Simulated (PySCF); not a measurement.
Molecule: isoxazole (SMILES c1cnoc1).

Cartesian coordinates in Å; atom numbers follow the order of the lines, from 1:
```xyz
8

C     0.015    0.779    0.002
C     1.085   -0.145    0.036
N     0.639   -1.369    0.013
O    -0.707   -1.304   -0.037
C    -1.085   -0.024   -0.043
H     0.061    1.847    0.009
H     2.137    0.047    0.077
H    -2.136    0.179   -0.081
```

Frames of a GFN2-xTB Langevin trajectory at 300 K; GIAO PBE0/pcSseg-1 shieldings in PySCF 2.14.0 with density-fitted response routines, gas phase, non-relativistic; equivalent atoms averaged within each frame.

Referencing at the same level of theory: ¹³C (σ = 186.93 ppm), ¹H (σ = 31.72 ppm) vs TMS; ¹⁵N (σ = 267.73 ppm) vs NH3; ¹⁷O (σ = 336.08 ppm) vs H2O. The references are static minima.

Problem. How do the shifts (ppm) fluctuate along the trajectory?

Solution. 
```tsv
time (fs)	C5	C2	C1	N3	O4	H8	H7	H6
optimised geometry	164.8	152.8	110.7	423.9	410.4	8.68	8.38	6.55
250	169.3	153.4	119.2	432.0	409.8	8.65	8.18	6.31
425	162.3	147.6	110.9	401.4	407.8	8.70	7.46	6.05
625	165.9	154.2	107.8	479.0	433.0	8.32	8.53	6.10
800	166.1	151.7	105.0	420.9	414.6	7.90	8.48	6.92
1000	168.3	152.5	114.0	426.0	427.8	9.10	8.46	6.07
mean of frames	166.4	151.9	111.4	431.9	418.6	8.54	8.22	6.29
standard deviation	2.7	2.6	5.5	28.8	11.2	0.45	0.45	0.37
```

5 frames give an uncertainty of the mean of about the standard deviation over 2.2 at best, since frames this close in time may not be independent; classical motion lacks zero-point vibration, and the reference would need the same averaging.

Time and hardware: 6 timed runs behind this (PBE0/pcSseg-1 NMR shielding; inputs of 8 atoms) took 5.8 to 8.4 s of wall time each (median 7.9 s), on one thread of Arm Neoverse N1 (where recorded). Some hosts were shared with other jobs.
